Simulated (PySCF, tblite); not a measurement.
# C8H8O: Lewis adducts, NMR shifts

What do calculations give for the Lewis adducts, NMR shifts of C8H8O (`Cc1ccc(C=O)cc1`)?

Computed with tblite 0.8.0 and PySCF 2.14.0 and routines of our own; the level stands in each step. Atoms count from 0.

## 1. The system as given

17 atoms, charge 0, multiplicity 1; geometry from: start built from the parent or by distance geometry.

## 2. Geometry optimisation with GFN2-xTB

The job: settings as JSON, then the geometry in Å.

```
{"job": {"kind": "relax", "xc": "GFN2-xTB", "basis": "xTB"}, "charge": 0, "multiplicity": 1}
C     -2.706600     0.170300    -0.013000
C     -1.252100     0.087500    -0.031700
C     -0.580800    -1.100000    -0.353700
C      0.776200    -1.153900    -0.374000
C      1.578000    -0.102400     0.003300
C      3.025900    -0.192800    -0.016700
O      3.657600    -1.240300    -0.331900
C      0.946700     1.099200     0.350600
C     -0.435000     1.145200     0.336400
H     -3.213100    -0.118600    -0.940300
H     -3.028800     1.221000     0.271900
H     -3.180300    -0.466500     0.803400
H     -1.234900    -1.938800    -0.614100
H      1.318100    -2.092100    -0.635800
H      3.657800     0.674400     0.266300
H      1.557500     1.932200     0.637700
H     -0.900100     2.099800     0.621700
```

Run with:

```console
OMP_NUM_THREADS=1 python redox_run.py task.json out
```

One launch serves the whole session: the jobs run in the order shown.

The log of the run:

```text
step      E/eV     max force
  0    -686.54700    3.888
  1    -686.74252    3.974
  2    -686.84854    1.048
  3    -686.86635    0.364
  4    -686.88028    0.328
  5    -686.89651    0.469
  6    -686.90348    0.266
  7    -686.90802    0.149
  8    -686.91065    0.197
  9    -686.91218    0.125
 10    -686.91312    0.066
 11    -686.91393    0.067
 12    -686.91466    0.088
 13    -686.91520    0.056
 14    -686.91556    0.046
 15    -686.91586    0.060
 16    -686.91616    0.065
 17    -686.91644    0.043
 18    -686.91662    0.032
 19    -686.91673    0.027
 20    -686.91682    0.028
 21    -686.91689    0.020
 22    -686.91694    0.016
 23    -686.91699    0.016
 24    -686.91702    0.015
 25    -686.91705    0.012
 26    -686.91706    0.007
```

Step by step:

```csv
step,energy from step 0 (eV),largest force (eV/Å)
0,0.0000,3.8877
1,-0.1955,3.9741
2,-0.3015,1.0484
3,-0.3193,0.3640
4,-0.3333,0.3285
5,-0.3495,0.4691
6,-0.3565,0.2658
7,-0.3610,0.1488
8,-0.3637,0.1972
9,-0.3652,0.1255
10,-0.3661,0.0660
11,-0.3669,0.0669
12,-0.3677,0.0876
13,-0.3682,0.0561
14,-0.3686,0.0464
15,-0.3689,0.0596
16,-0.3692,0.0654
17,-0.3694,0.0432
18,-0.3696,0.0319
19,-0.3697,0.0270
20,-0.3698,0.0282
21,-0.3699,0.0199
22,-0.3699,0.0163
23,-0.3700,0.0162
24,-0.3700,0.0153
25,-0.3700,0.0115
26,-0.3701,0.0071
```

Close pairs (by a distance rule), those that changed most:

```csv
bond,before (Å),after (Å),change (Å)
C5–O6,1.263,1.206,-0.058
C0–H11,1.139,1.090,-0.049
C0–H10,1.135,1.087,-0.048
C0–C1,1.457,1.496,+0.039
C3–H13,1.115,1.080,-0.035
C3–C4,1.375,1.397,+0.022
C2–C3,1.358,1.377,+0.019
C8–H16,1.100,1.081,-0.019
```

The final coordinates are the input of the step that follows.

## 3. Infrared spectrum with GFN2-xTB

The job: settings as JSON, then the geometry in Å.

```
{"job": {"kind": "ir", "xc": "GFN2-xTB", "basis": "xTB"}, "charge": 0, "multiplicity": 1}
C     -2.712689     0.190349     0.023557
C     -1.219568     0.097969     0.006359
C     -0.599563    -1.096455    -0.356815
C      0.773824    -1.201610    -0.368721
C      1.567446    -0.107897    -0.014919
C      3.026540    -0.225724    -0.025722
O      3.647663    -1.215217    -0.323513
C      0.950654     1.088764     0.346537
C     -0.426568     1.186276     0.355592
H     -3.123668    -0.115886    -0.937357
H     -3.042090     1.203205     0.240022
H     -3.119307    -0.476193     0.783889
H     -1.209562    -1.944921    -0.631757
H      1.263151    -2.122314    -0.648934
H      3.549649     0.705121     0.276154
H      1.557023     1.940617     0.619741
H     -0.896931     2.117975     0.636069
```

The log of the run:

```text
mode    cm-1     km/mol
  1      24.6      0.85
  2      84.5      3.68
  3     153.2      8.54
  4     185.4      5.71
  5     291.6      0.29
  6     339.0      1.50
  7     371.0      0.24
  8     399.5      0.92
  9     461.2      5.98
 10     590.1     10.69
 11     615.9      3.33
 12     662.2      0.10
 13     765.5     17.86
 14     790.3     19.70
 15     871.8      0.59
 16     872.1     22.61
 17     916.1      0.05
 18     930.4      0.51
 19     931.5      0.01
 20    1008.9      5.65
 21    1017.0      0.37
 22    1028.0     12.97
 23    1136.5      2.15
 24    1182.8     36.50
 25    1214.1      4.78
 26    1260.7     56.52
 27    1271.6     49.31
 28    1331.9      1.84
 29    1379.5     36.55
 30    1402.2      9.85
 31    1421.3      0.70
 32    1475.0      5.51
 33    1479.9      5.53
 34    1487.1      5.77
 35    1574.2      5.71
 36    1597.0    149.44
 37    1741.1    417.54
 38    2742.2    149.01
 39    3006.6     19.17
 40    3022.4     17.51
 41    3048.8     18.90
 42    3070.7     13.32
 43    3079.5     33.88
 44    3082.2     39.45
 45    3097.8     12.33
ZPE 349.398  H(298)-E 374.297  G(298)-E 262.144 kJ/mol  S 376.16 J/(mol K)
```

Which atoms move in the most intense modes:

```csv
cm⁻¹,km/mol,atoms
1183,36.5,"H15 40 %, H13 21 %, H16 15 %"
1261,56.5,"C1 24 %, C4 20 %, H13 12 %"
1272,49.3,"H15 19 %, H12 18 %, C4 14 %, H16 13 %"
1380,36.5,H14 54 %
1597,149.4,"C2 24 %, C8 19 %, C7 19 %, C3 18 %"
1741,417.5,"C5 60 %, O6 38 %"
2742,149.0,H14 94 %
3082,39.5,"H16 52 %, H15 37 %"
```

## 4. Relaxing the molecule at PBE0-D3(BJ)/ma-def2-SVP

Settings changed since step 3:

```diff
@@ -1,2 +1,2 @@
-{"job": {"kind": "ir", "xc": "GFN2-xTB", "basis": "xTB"}, "charge": 0, "multiplicity": 1}
+{"job": {"xc": "PBE0", "basis": "ma-def2-SVP", "d3": "d3bj", "grid": 1, "kind": "geom"}, "charge": 0, "multiplicity": 1}
 C     -2.712689     0.190349     0.023557
```

The log of the run:

```text
step   0  E = -384.18747777  max force = 0.008144
step   1  E = -384.18897853  max force = 0.001669
step   2  E = -384.18898899  max force = 0.000141
optimisation converged
```

Wall time 42 s (1 thread of Arm Neoverse V2, shared host); peak memory 0.89 GiB.

Along the way:

```csv
step,energy from step 0 (eV),largest force component (eV/Å)
0,0.0000,0.4188
1,-0.0408,0.0858
2,-0.0411,0.0073
```

Distances of close pairs at the start and the end, largest changes first:

```csv
bond,before (Å),after (Å),change (Å)
C7–H15,1.081,1.094,+0.014
C2–H12,1.081,1.094,+0.013
C3–H13,1.080,1.093,+0.013
C8–H16,1.081,1.093,+0.013
C1–C2,1.394,1.406,+0.012
C0–H11,1.090,1.102,+0.012
C0–H9,1.089,1.101,+0.012
C7–C8,1.381,1.393,+0.012
```

Final coordinates:

```xyz
17
charge 0, multiplicity 1
C    -2.7270    0.1924   -0.0336
C    -1.2304    0.0978   -0.0236
C    -0.5937   -1.1089   -0.3648
C     0.7882   -1.2196   -0.3464
C     1.5756   -0.1163    0.0142
C     3.0471   -0.2166    0.0504
O     3.6791   -1.2156   -0.1973
C     0.9533    1.0895    0.3486
C    -0.4354    1.1938    0.3307
H    -3.1390   -0.1132   -1.0080
H    -3.0710    1.2142    0.1772
H    -3.1663   -0.4751    0.7256
H    -1.2025   -1.9725   -0.6478
H     1.2869   -2.1557   -0.6100
H     3.5706    0.7313    0.3377
H     1.5653    1.9527    0.6278
H    -0.9125    2.1406    0.5975
```

```csv
at the end point,value
point group (found at 0.08 Å tolerance),C1
"rotational constants (GHz, main isotopes)","4.996, 0.985, 0.827"
dipole moment (D),4.10
```

## 5. Relaxing the molecule with GFN2-xTB

This step treats HO−, `[OH-]`.

The job: settings as JSON, then the geometry in Å.

```
{"job": {"kind": "relax", "xc": "GFN2-xTB", "basis": "xTB"}, "charge": -1, "multiplicity": 1}
O      0.506400    -0.006100    -0.005300
H     -0.500900     0.008700    -0.023000
```

The log of the run:

```text
step      E/eV     max force
  0    -127.37934    1.033
  1    -127.39472    0.033
  2    -127.39473    0.004
```

The steps of the relaxation:

```csv
step,energy from step 0 (eV),largest force (eV/Å)
0,0.0000,1.0333
1,-0.0154,0.0330
2,-0.0154,0.0040
```

The bond:

```csv
bond,before (Å),after (Å),change (Å)
O0–H1,1.008,0.979,-0.029
```

The final coordinates are the input of the step that follows.

## 6. Infrared spectrum with GFN2-xTB

The job: settings as JSON, then the geometry in Å.

```
{"job": {"kind": "ir", "xc": "GFN2-xTB", "basis": "xTB"}, "charge": -1, "multiplicity": 1}
O      0.492069    -0.005908    -0.005534
H     -0.486556     0.008444    -0.022764
```

The log of the run:

```text
mode    cm-1     km/mol
  1    3396.9    247.99
ZPE 20.318  H(298)-E 28.995  G(298)-E -22.457 kJ/mol  S 172.57 J/(mol K)
```

Hardware: 1 thread of Arm Neoverse V2, shared host.

The strongest bands and the atoms that carry them (share of the mass-weighted mode):

```csv
cm⁻¹,km/mol,atoms
3397,248.0,H1 94 %
```

## 7. Relaxing the molecule at PBE0-D3(BJ)/ma-def2-SVP

This step treats HO−, `[OH-]`.

The job: settings as JSON, then the geometry in Å.

```
{"job": {"xc": "PBE0", "basis": "ma-def2-SVP", "d3": "d3bj", "grid": 1, "kind": "geom"}, "charge": -1, "multiplicity": 1}
O      0.492069    -0.005908    -0.005534
H     -0.486556     0.008444    -0.022764
```

The log of the run:

```text
step   0  E = -75.65555322  max force = 0.013210
step   1  E = -75.65573539  max force = 0.001255
step   2  E = -75.65573891  max force = 0.000104
optimisation converged
```

Run time: 0.24 s. Hardware: 1 thread of Arm Neoverse V2, shared host.

Step by step:

```csv
step,energy from step 0 (eV),largest force component (eV/Å)
0,0.0000,0.6793
1,-0.0050,0.0645
2,-0.0051,0.0053
```

The bond:

```csv
bond,before (Å),after (Å),change (Å)
O0–H1,0.979,0.965,-0.014
```

Where it ended (Å):

```xyz
2
charge -1, multiplicity 1
O    -0.0802   -0.3013    0.3525
H     0.0857    0.3038   -0.3808
```

```csv
at the end point,value
point group (found at 0.08 Å tolerance),Cinfv
"rotational constants (GHz, main isotopes)","572.4, 572.4"
```

## 8. Single point (C8H8O): wB97X-D3(BJ)/ma-def2-SVP

Geometry: PBE0-D3(BJ)/ma-def2-SVP.

The job: settings as JSON, then the geometry in Å.

```
{"job": {"kind": "sp", "xc": "wB97X", "basis": "ma-def2-SVP", "d3": "d3bj", "grid": 2}, "charge": 0, "multiplicity": 1}
C     -2.727024     0.192400    -0.033569
C     -1.230412     0.097805    -0.023621
C     -0.593723    -1.108885    -0.364763
C      0.788225    -1.219650    -0.346404
C      1.575621    -0.116325     0.014232
C      3.047120    -0.216603     0.050445
O      3.679061    -1.215643    -0.197258
C      0.953270     1.089488     0.348577
C     -0.435422     1.193788     0.330737
H     -3.139033    -0.113226    -1.008037
H     -3.070999     1.214170     0.177224
H     -3.166255    -0.475057     0.725615
H     -1.202482    -1.972450    -0.647828
H      1.286876    -2.155738    -0.609967
H      3.570552     0.731310     0.337696
H      1.565334     1.952739     0.627849
H     -0.912490     2.140589     0.597511
```

The log of the run:

```text
coarse grid: 14736 points
cycle   1  E = -384.5944530543  dE =  1.903e+00  |g| = 7.711e-01  |ddm| = 1.001e+01
cycle   2  E = -384.4931378751  dE =  1.013e-01  |g| = 1.140e+00  |ddm| = 9.496e+00
cycle   3  E = -384.7343455935  dE = -2.412e-01  |g| = 5.152e-02  |ddm| = 6.885e+00
cycle   4  E = -384.7352631670  dE = -9.176e-04  |g| = 3.354e-02  |ddm| = 5.882e-01
cycle   5  E = -384.7355782891  dE = -3.151e-04  |g| = 1.028e-02  |ddm| = 1.567e-01
cycle   6  E = -384.7356196524  dE = -4.136e-05  |g| = 3.536e-03  |ddm| = 8.636e-02
cycle   7  E = -384.7356266971  dE = -7.045e-06  |g| = 1.537e-03  |ddm| = 4.521e-02
final grid: 143848 points
cycle   8  E = -384.7902565493  dE = -1.978e-05  |g| = 6.109e-03  |ddm| = 1.457e-01
cycle   9  E = -384.7902523564  dE =  4.193e-06  |g| = 8.146e-03  |ddm| = 4.431e-02
cycle  10  E = -384.7902644658  dE = -1.211e-05  |g| = 5.153e-04  |ddm| = 2.923e-02
cycle  11  E = -384.7902645447  dE = -7.888e-08  |g| = 2.340e-04  |ddm| = 1.933e-03
cycle  12  E = -384.7902645711  dE = -2.646e-08  |g| = 9.331e-05  |ddm| = 2.320e-03
cycle  13  E = -384.7902645754  dE = -4.231e-09  |g| = 3.332e-05  |ddm| = 5.901e-04
converged SCF energy = -384.7902645754
```

Wall time 17 s (1 thread of Arm Neoverse V2, shared host); peak memory 0.97 GiB.

The fields below are evaluated on a grid from the run's orbitals.

Frontier orbitals at wB97X/ma-def2-SVP, with the share of their density that lies nearest to each atom:

```csv
orbital,energy (eV),lies on
HOMO,-9.63,"C1, C4 about 25 % each; C8 10 %; O6 9 %"
LUMO,0.16,C5 20 %; O6 17 %; C1 16 %
```

ELF in a plane through or near 15 of the atoms.

Values, 10 rows by 14 columns:
```
0.00 0.00 0.00 0.00 0.00 0.00 0.00 0.00 0.00 0.00 0.00 0.00 0.00 0.00
0.00 0.00 0.00 0.00 0.00 0.03 0.00 0.00 0.04 0.00 0.00 0.00 0.00 0.00
0.00 0.00 0.00 0.02 0.18 0.99 0.43 0.33 1.00 0.30 0.00 0.00 0.00 0.00
0.00 0.00 0.84 0.99 0.02 0.94 0.50 0.52 0.94 0.02 0.98 0.89 0.00 0.00
0.00 0.00 0.41 1.00 0.35 0.73 0.37 0.38 0.82 0.39 0.99 0.81 0.01 0.00
0.00 0.08 0.50 0.63 0.72 0.24 0.41 0.29 0.22 0.88 0.19 0.17 0.01 0.00
0.00 0.20 0.88 0.65 0.08 0.53 0.46 0.31 0.57 0.03 0.31 0.06 0.00 0.00
0.00 0.00 0.22 0.58 0.03 1.00 0.67 0.47 1.00 0.46 0.00 0.00 0.00 0.00
0.00 0.00 0.00 0.00 0.01 0.73 0.05 0.03 0.81 0.07 0.00 0.00 0.00 0.00
0.00 0.00 0.00 0.00 0.00 0.00 0.00 0.00 0.00 0.00 0.00 0.00 0.00 0.00
```
The map spans 12.7 Å across and 9.5 Å up, centred on the molecule. Atoms in the plane (x, y in Å): C0 (2.7, 0.0), C1 (1.2, 0.0), C2 (0.5, -1.2), C3 (-0.9, -1.2), C4 (-1.6, 0.0), C5 (-3.1, 0.0), O6 (-3.8, -1.0), C7 (-0.9, 1.2), C8 (0.5, 1.2), H10 (3.1, 1.0), H12 (1.1, -2.1), H13 (-1.4, -2.2), H14 (-3.5, 1.0), H15 (-1.4, 2.1), H16 (1.1, 2.2).

log10 of the density (e/Å³) in the same plane.

Values, 10 rows by 14 columns:
```
-4.0 -4.0 -4.0 -4.0 -4.0 -4.0 -4.0 -4.0 -4.0 -4.0 -4.0 -4.0 -4.0 -4.0
-4.0 -4.0 -4.0 -4.0 -3.2 -2.7 -2.9 -2.9 -2.6 -3.2 -4.0 -4.0 -4.0 -4.0
-4.0 -4.0 -3.1 -2.6 -1.9 -0.8 -1.1 -1.2 -0.7 -1.8 -2.7 -3.2 -4.0 -4.0
-4.0 -3.4 -1.7 -0.8 -1.3 -0.1  0.1  0.1  0.0 -1.3 -0.9 -1.6 -3.0 -4.0
-4.0 -3.1 -1.2  0.2 -0.4  0.0  0.2  0.2  0.1 -0.4  0.3 -1.1 -2.6 -4.0
-3.7 -2.3 -0.6  0.3  0.2  1.3 -0.3 -0.4  1.1  0.2  0.4 -1.1 -2.6 -4.0
-3.7 -2.0  0.0  0.9 -0.9 -0.2  1.0  0.6 -0.1 -1.1 -0.9 -1.7 -2.9 -4.0
-4.0 -3.0 -1.6 -1.1 -1.5 -0.1 -0.5 -0.6  0.0 -1.5 -2.5 -3.0 -3.8 -4.0
-4.0 -4.0 -3.4 -3.1 -2.7 -1.8 -2.1 -2.2 -1.8 -2.6 -3.6 -4.0 -4.0 -4.0
-4.0 -4.0 -4.0 -4.0 -4.0 -3.7 -3.8 -3.8 -3.6 -4.0 -4.0 -4.0 -4.0 -4.0
```
The map spans 12.7 Å across and 9.5 Å up, centred on the molecule. Atoms in the plane (x, y in Å): C0 (2.7, 0.0), C1 (1.2, 0.0), C2 (0.5, -1.2), C3 (-0.9, -1.2), C4 (-1.6, 0.0), C5 (-3.1, 0.0), O6 (-3.8, -1.0), C7 (-0.9, 1.2), C8 (0.5, 1.2), H10 (3.1, 1.0), H12 (1.1, -2.1), H13 (-1.4, -2.2), H14 (-3.5, 1.0), H15 (-1.4, 2.1), H16 (1.1, 2.2).

On the surface of density 0.002 e/bohr³ the electrostatic potential runs from -1.76 V near O6 to 1.10 V near H15.

## 9. Optimising the geometry with GFN2-xTB

This step treats C₈H₉O−, `Cc1ccc(C[O-])cc1`.

The job: settings as JSON, then the geometry in Å.

```
{"job": {"kind": "relax", "xc": "GFN2-xTB", "basis": "xTB"}, "charge": -1, "multiplicity": 1}
C     -2.710800     0.186300    -0.038900
C     -1.241100     0.106500    -0.046600
C     -0.576300    -1.116500    -0.361600
C      0.785700    -1.205000    -0.367000
C      1.572400    -0.120200     0.025600
C      3.036100    -0.218300     0.041700
O      3.679500    -1.209800    -0.208300
C      0.964700     1.098500     0.353600
C     -0.426400     1.187000     0.329500
H     -3.148400    -0.115900    -1.002700
H     -3.077900     1.210200     0.170400
H     -3.174700    -0.481800     0.725500
H     -1.213700    -1.970100    -0.631200
H      1.294300    -2.157700    -0.618800
H      3.563100     0.748200     0.338200
H      1.559000     1.954600     0.648900
H     -0.911300     2.146800     0.600500
H      2.876100    -0.503700     1.101200
```

The log of the run:

```text
step      E/eV     max force
  0    -703.92265    8.660
  1    -704.67216    4.594
  2    -705.03595    2.844
  3    -705.44435    1.176
  4    -705.49856    0.844
  5    -705.55351    0.584
  6    -705.57308    0.432
  7    -705.58371    0.402
  8    -705.59756    0.360
  9    -705.60898    0.318
 10    -705.61859    0.241
 11    -705.62519    0.199
 12    -705.62975    0.138
 13    -705.63298    0.123
 14    -705.63568    0.150
 15    -705.63869    0.191
 16    -705.64220    0.170
 17    -705.64553    0.130
 18    -705.64776    0.101
 19    -705.64904    0.088
 20    -705.65010    0.090
 21    -705.65139    0.095
 22    -705.65287    0.108
 23    -705.65429    0.085
 24    -705.65546    0.072
 25    -705.65645    0.085
 26    -705.65733    0.081
 27    -705.65819    0.065
 28    -705.65905    0.062
 29    -705.66001    0.085
 30    -705.66114    0.095
 31    -705.66249    0.093
 32    -705.66396    0.082
 33    -705.66532    0.085
 34    -705.66641    0.082
 35    -705.66714    0.077
 36    -705.66773    0.072
 37    -705.66853    0.108
 38    -705.66994    0.148
 39    -705.67240    0.175
 40    -705.67567    0.151
 41    -705.67784    0.116
 42    -705.67882    0.054
 43    -705.67924    0.057
 44    -705.67945    0.056
 45    -705.67974    0.039
 46    -705.68008    0.032
 47    -705.68033    0.036
 48    -705.68065    0.043
 49    -705.68096    0.043
 50    -705.68131    0.052
 51    -705.68170    0.057
 52    -705.68210    0.055
 53    -705.68246    0.045
 54    -705.68278    0.038
 55    -705.68307    0.036
 56    -705.68335    0.034
 57    -705.68363    0.036
 58    -705.68387    0.031
 59    -705.68406    0.033
 60    -705.68425    0.030
 61    -705.68442    0.030
 62    -705.68457    0.025
 63    -705.68467    0.023
 64    -705.68476    0.022
 65    -705.68486    0.028
 66    -705.68497    0.031
 67    -705.68507    0.040
 68    -705.68517    0.024
 69    -705.68529    0.022
 70    -705.68539    0.024
 71    -705.68553    0.027
 72    -705.68569    0.028
 73    -705.68586    0.029
 74    -705.68604    0.032
 75    -705.68623    0.036
 76    -705.68637    0.034
 77    -705.68645    0.020
 78    -705.68651    0.023
 79    -705.68657    0.022
 80    -705.68663    0.028
 81    -705.68670    0.025
 82    -705.68676    0.016
 83    -705.68681    0.017
 84    -705.68685    0.018
 85    -705.68689    0.017
 86    -705.68691    0.013
 87    -705.68693    0.018
 88    -705.68695    0.013
 89    -705.68696    0.014
 90    -705.68698    0.008
```

Relaxation path: (not every step is listed)

```csv
step,energy from step 0 (eV),largest force (eV/Å)
0,0.0000,8.6601
1,-0.7495,4.5942
2,-1.1133,2.8438
3,-1.5217,1.1756
4,-1.5759,0.8443
5,-1.6309,0.5842
6,-1.6504,0.4322
7,-1.6611,0.4023
8,-1.6749,0.3601
15,-1.7160,0.1911
22,-1.7302,0.1084
29,-1.7374,0.0849
36,-1.7451,0.0720
43,-1.7566,0.0569
50,-1.7587,0.0518
57,-1.7610,0.0360
64,-1.7621,0.0221
71,-1.7629,0.0267
78,-1.7639,0.0232
85,-1.7642,0.0175
86,-1.7643,0.0130
87,-1.7643,0.0180
88,-1.7643,0.0132
89,-1.7643,0.0139
90,-1.7643,0.0083
```

Distances of close pairs at the start and the end, largest changes first:

```csv
bond,before (Å),after (Å),change (Å)
C5–O6,1.208,1.296,+0.088
C4–C5,1.467,1.541,+0.074
C5–H17,1.109,1.154,+0.045
C1–C2,1.427,1.391,-0.037
C0–C1,1.472,1.505,+0.033
C3–H13,1.109,1.081,-0.027
C0–H11,1.116,1.092,-0.024
C8–H16,1.109,1.086,-0.023
```

The final coordinates are the input of the step that follows.

## 10. Infrared spectrum with GFN2-xTB

The job: settings as JSON, then the geometry in Å.

```
{"job": {"kind": "ir", "xc": "GFN2-xTB", "basis": "xTB"}, "charge": -1, "multiplicity": 1}
C     -2.744749     0.205246    -0.111206
C     -1.246047     0.093255    -0.027471
C     -0.602644    -1.079810    -0.406242
C      0.770730    -1.188855    -0.323003
C      1.550408    -0.135437     0.143519
C      3.079642    -0.310362     0.213016
O      3.570947    -1.448561    -0.165194
C      0.905023     1.035401     0.524288
C     -0.469965     1.149510     0.438990
H     -3.102562    -0.105180    -1.093842
H     -3.068346     1.230010     0.066391
H     -3.222203    -0.436439     0.632762
H     -1.195444    -1.912264    -0.771638
H      1.298958    -2.086744    -0.613266
H      3.468016     0.601827    -0.378250
H      1.490322     1.872233     0.890901
H     -0.955705     2.073668     0.737644
H      3.323985    -0.018415     1.302440
```

The log of the run:

```text
mode    cm-1     km/mol
  1     -34.7      0.15
  2      68.9     14.20
  3     113.0      0.11
  4     161.2     12.48
  5     265.4      0.89
  6     325.8      2.48
  7     352.6      0.17
  8     377.3      2.65
  9     440.5      1.73
 10     552.3      1.56
 11     608.0      0.01
 12     636.2      0.71
 13     708.8      1.05
 14     761.0     13.61
 15     831.9     12.36
 16     867.2      0.59
 17     905.7      0.14
 18     921.2      2.65
 19     942.2     11.75
 20    1000.9      6.25
 21    1009.5      4.16
 22    1032.6      6.47
 23    1107.8      6.38
 24    1141.1     11.48
 25    1197.8     12.12
 26    1224.4    318.99
 27    1236.5     34.28
 28    1255.2      0.31
 29    1270.6      8.24
 30    1316.5     14.17
 31    1356.2     41.85
 32    1400.3      6.55
 33    1413.3      7.66
 34    1452.2     53.87
 35    1485.4     44.87
 36    1497.7      1.03
 37    1504.5      4.15
 38    1565.3     15.16
 39    1590.2    105.37
 40    2079.6    571.27
 41    2259.0    789.82
 42    2961.3     73.32
 43    2987.0     52.83
 44    2994.3     59.94
 45    3008.3    180.27
 46    3011.5     71.12
 47    3019.7    136.23
 48    3067.2     17.56
ZPE 366.774  H(298)-E 392.609  G(298)-E 278.709 kJ/mol  S 382.02 J/(mol K)
```

Which atoms move in the most intense modes:

```csv
cm⁻¹,km/mol,atoms
1224,319.0,"C5 54 %, O6 33 %"
1590,105.4,"C8 27 %, C3 21 %, C2 16 %, C1 12 %"
2080,571.3,"H14 48 %, H17 46 %"
2259,789.8,"H17 49 %, H14 48 %"
2961,73.3,H11 82 %
3008,180.3,H12 84 %
3012,71.1,H10 84 %
3020,136.2,"H15 74 %, H16 13 %"
```

[end of part 1 of 3]
